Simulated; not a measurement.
Species: Fe, charge 1, sextet.

Quantity: second ionisation energy (Fe++ (quintet) against Fe+ (sextet)), in eV. Open shells are spin-unrestricted; no spin-orbit coupling. The -DK rows use spin-free X2C, correlate 3s3p of the metal (1s2s2p frozen) and give its partners the cc-pVXZ-DK valence sets. CBS(X,Y): correlation extrapolated as X^-3, Hartree-Fock from the larger set. A bracket is a step between two methods taken in the basis named. Functionals run without relativity, which enters their misses. Double hybrids freeze cores in their MP2 part. Open-shell metal atoms are single determinants, not pure terms.

Measured: 16.20 eV (NIST values in pymatgen's periodic table), between the lowest fine-structure levels.

What does PBE/def2-TZVPD give here, and how do the other levels compare?

PBE gives 16.60 eV, 0.40 eV above it. Errors of the others: B3LYP/def2-TZVPD 0.28; PBE0/def2-TZVPD 0.08; B2PLYP/def2-TZVPD -0.19; CCSD(T)/CBS(cc-pwCVTZ-DK,cc-pwCVQZ-DK) 0.03; CCSD(T)/CBS(cc-pwCVTZ-DK,cc-pwCVQZ-DK) + [CCSDT(Q) - CCSD(T)]/cc-pwCVTZ-DK 0.03 eV.
